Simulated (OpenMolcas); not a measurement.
**One shape, several levels: AlHSCl (SMILES [SH][Al][Cl])**

Aim: a comparison of 6 runs (UHF/def2-SVP, UBP86/def2-SVP, UPBE0/def2-SVP, ROMP2/cc-pVDZ, ROMP2/cc-pV(D+d)Z, ROCCSD/6-31G) of AlHSCl. 

Program for the calculation: OpenMolcas 26.06.

4 further runs of the same task are left out: 4 set aside as unsound or not needed.

## 1. The system as given

The species is AlHSCl (4 atoms), meant as a doublet with charge 0. SMILES: `[SH][Al][Cl]`. The shape is that of a PBE0-D4/def2-TZVP optimisation.

Bond lengths: S1–Al2 2.193 Å, Al2–Cl3 2.107 Å, S1–H4 1.345 Å. Angles: S1–Al2–Cl3 115.5°, Al2–S1–H4 92.8°.

## 2. Energy and gradient at UHF/def2-SVP (run 1)

Input file job.input:

```
* AlClHS Hartree-Fock
>>> EXPORT MOLCAS_PRINT=2

&GATEWAY
 BasLib=$CurrDir
 BasisSet
 S.def2-SVP....
 S1 0.439800 0.984900 -0.744700 angstrom
 End of Basis
 BasisSet
 Al.def2-SVP....
 Al2 -0.394100 -0.525900 0.609100 angstrom
 End of Basis
 BasisSet
 Cl.def2-SVP....
 Cl3 0.226200 -2.507400 0.251000 angstrom
 End of Basis
 BasisSet
 H.def2-SVP....
 H4 -0.216400 1.988100 -0.135600 angstrom
 End of Basis

&SEWARD

&SCF
 UHF
 Spin=2
 Thresholds=1e-10 1e-07 1e-07 1e-05
 PrOrbitals=1 1

&ALASKA
```

The basis set def2-SVP is read from a file made from the Basis Set Exchange's data (not shown).

The run is started by

```sh
$ export MOLCAS_MEM=1860
$ pymolcas job.input > job.log
```

The log of the run:

```text
--- Start Module: gateway ---
[...]
--- Stop Module: gateway /rc=_RC_ALL_IS_WELL_ ---
[...]
      Basis functions           59
[...]
--- Start Module: scf ---
[...]
       Convergence after  15 Iterations
[...]
::    Total SCF energy                              -1099.2762846651
[...]
      Total spin, S                                     0.5023084664
[...]
      Total electronic charge=   47.000000
      Total            charge=   -0.000000
[...]
      Dipole Moment (debye):
      Origin of the operator (angstrom)=    0.1171   -0.7203    0.0133
                   X= -1.5647E+00               Y=  1.5635E+00               Z=  1.6220E+00           Total=  2.7429E+00
      Quadrupole Moment (debye*angstrom):
[...]
--- Stop Module: scf /rc=_RC_ALL_IS_WELL_ ---
[...]
--- Start Module: alaska ---
[...]
 *              Molecular gradients               *
 **************************************************
  Irreducible representation: a
 ------------------------------------------------------------------------------------------
                              X                       Y                       Z
 ------------------------------------------------------------------------------------------
  S1                3.22676892770701E-03   -4.29143820224098E-03   -3.13407148291667E-03
  AL2              -2.09547725766868E-05   -1.66845378299030E-04    5.43552738960784E-05
  CL3              -4.10922868503860E-04    3.27439849000299E-03   -1.66400565302371E-04
  H4               -2.79489128659183E-03    1.18388509055567E-03    3.24611677429987E-03
 ------------------------------------------------------------------------------------------
--- Stop Module: alaska /rc=_RC_ALL_IS_WELL_ ---
[...]
```

Run time: 3.9 s. Hardware: 1 thread of Arm Neoverse V1, shared host; peak memory 0.39 GiB.

## 3. Energy and forces at UBP86/def2-SVP (run 2)

Input file test.input:

```
&GATEWAY
 BASLIB = $CurrDir
 COORD
 4
 bohr
 S      0.83110155     1.86119126    -1.40727905
 Al    -0.74474107    -0.99380697     1.15103218
 Cl     0.42745605    -4.73829928     0.47432126
 H     -0.40893673     3.75696451    -0.25624686
 BASIS = def2-SVP
 GROUP = NoSym

&SEWARD
 GRIDINPUT
 Grid=UltraFine
 End of Grid

&SCF
 UHF
 SPIN = 2
 KSDFT = 2
 1.0 GGA_X_B88
 1.0 GGA_C_P86
 THRESHOLDS = 1e-10 1e-07 1e-07 1e-05
 PRORBITALS = 1 2

&ALASKA
```

The basis set def2-SVP is read from a file made from the Basis Set Exchange's data (not shown).

The run is started by

```sh
$ export MOLCAS_MEM=1860
$ pymolcas test.input > test.log
```

The log of the run:

```text
--- Start Module: gateway ---
[...]
--- Stop Module: gateway /rc=_RC_ALL_IS_WELL_ ---
[...]
      Basis functions           59
[...]
--- Start Module: scf ---
[...]
       Convergence after  16 Iterations
[...]
::    Total KS-DFT energy                           -1101.2539964888
[...]
      Total spin, S                                     0.5010477467
[...]
      Total electronic charge=   47.000000
      Total            charge=   -0.000000
[...]
      Dipole Moment (debye):
      Origin of the operator (angstrom)=    0.1171   -0.7203    0.0133
                   X= -1.0719E+00               Y=  1.4661E+00               Z=  1.0289E+00           Total=  2.0874E+00
      Quadrupole Moment (debye*angstrom):
[...]
--- Stop Module: scf /rc=_RC_ALL_IS_WELL_ ---
[...]
--- Start Module: alaska ---
[...]
 *              Molecular gradients               *
 **************************************************
  Irreducible representation: a
 ------------------------------------------------------------------------------------------
                              X                       Y                       Z
 ------------------------------------------------------------------------------------------
  S1               -7.16787584308065E-03    2.09649253774558E-03    8.49248110863599E-03
  AL2               4.50585960623862E-03   -2.35433827163867E-03   -5.12473499614607E-03
  CL3              -2.11871067845237E-03    8.11939540935569E-03    9.46555251499781E-04
  H4                4.78072691529219E-03   -7.86154967543684E-03   -4.31430136399280E-03
 ------------------------------------------------------------------------------------------
--- Stop Module: alaska /rc=_RC_ALL_IS_WELL_ ---
[...]
```

It took 14 s on 1 thread of Arm Neoverse V1, shared host; peak memory 0.39 GiB.

Runs 3 to 5 aren't shown in full; the table further down has their settings and results.

## 4. A single-point energy at ROCCSD/6-31G (run 6)

Input file geom.xyz:

```xyz
4

S      0.439800     0.984900    -0.744700
Al    -0.394100    -0.525900     0.609100
Cl     0.226200    -2.507400     0.251000
H     -0.216400     1.988100    -0.135600
```

Input file job.inp:

```
&GATEWAY
  BASLIB=$CurrDir
  COORD=geom.xyz
  BASIS=6-31G
  GROUP=NoSym

&SEWARD

&SCF
  UHF
  SPIN=2
  THRESHOLDS=1e-10 1e-07 1e-07 1e-05
  PRORBITALS=1 2

&RASSCF
  FILEORB=$Project.UnaOrb
  SPIN=2
  NACTEL=1 0 0
  INACTIVE=23
  RAS2=1
  OUTORBITALS=Canonical
  ORBLISTING=Few

&MOTRA
  JOBIPH
  FROZEN=15

&CCSDT
  CCSD
  ITERATIONS=80
  ACCURACY=1e-08
  EXTRAPOLATION=5 4
```

The basis set 6-31G is read from a file made from the Basis Set Exchange's data (not shown).

The run is started by

```sh
$ export MOLCAS_MEM=1860
$ pymolcas job.inp > job.log
```

The log of the run:

```text
--- Start Module: gateway ---
[...]
--- Stop Module: gateway /rc=_RC_ALL_IS_WELL_ ---
[...]
      Basis functions           41
[...]
       Convergence after  14 Iterations
[...]
::    Total SCF energy                              -1099.4902387881
[...]
      Total spin, S                                     0.5024739285
[...]
      Number of active orbitals                  1
[...]
      Spin quantum number                      0.5
[...]
      Active orbitals                            1
[...]
      Number of CSFs                             1
[...]
      Number of root(s) required                 1
[...]
      Convergence after  8 iterations
[...]
      printout of CI-coefficients larger than  0.05 for root  1
      energy=   -1099.489243
      conf/sym  1     Coeff  Weight
             1  u   1.00000 1.00000
      Natural orbitals and occupation numbers for root  1
      sym 1:   1.000000
      ************************************************************************************************************************
      *                                                    Final results                                                     *
[...]
::    RASSCF root number  1 Total energy:  -1099.48924294
[...]
      Total electronic charge=   47.000000
      Total            charge=   -0.000000
[...]
      Dipole Moment (debye):
      Origin of the operator (angstrom)=    0.1171   -0.7203    0.0133
                   X= -2.3591E+00               Y=  2.2896E+00               Z=  2.4595E+00           Total=  4.1057E+00
      Quadrupole Moment (debye*angstrom):
[...]
--- Start Module: motra ---
[...]
--- Stop Module: motra /rc=_RC_ALL_IS_WELL_ ---
--- Start Module: ccsdt ---
[...]
      Convergence after                    17  Iterations
      Total energy (diff) :   -1099.62524815      -0.00000001
[...]
--- Stop Module: ccsdt /rc=_RC_ALL_IS_WELL_ ---
[...]
```

Wall time 3.6 s (1 thread of Arm Neoverse V1, shared host); peak memory 0.37 GiB.

## 5. All runs side by side

```tsv
run	level	integration grid	task	energy (Eh)	wall time
1	UHF/def2-SVP	–	gradient	-1099.276285	3.9 s
2	UBP86/def2-SVP	UltraFine	gradient	-1101.253996	14 s
3	UPBE0/def2-SVP	UltraFine	gradient	-1100.747426	14 s
4	ROMP2/cc-pVDZ	–	energy	-1099.940306	4.8 s
5	ROMP2/cc-pV(D+d)Z	–	energy	-1099.953982	7.5 s
6	ROCCSD/6-31G	–	energy	-1099.625248	3.6 s
```

## 6. Summary of results

| quantity | value |
| --- | --- |
| run 6: total energy | -1099.62525 Eh |

Over runs 1, 2, 3 the dipole moment (its size) runs from 2.09 D (UBP86/def2-SVP) to 2.74 D (UHF/def2-SVP). Totals of different functionals can't be ranked against each other. All runs together took 48 s, the longest 14 s.
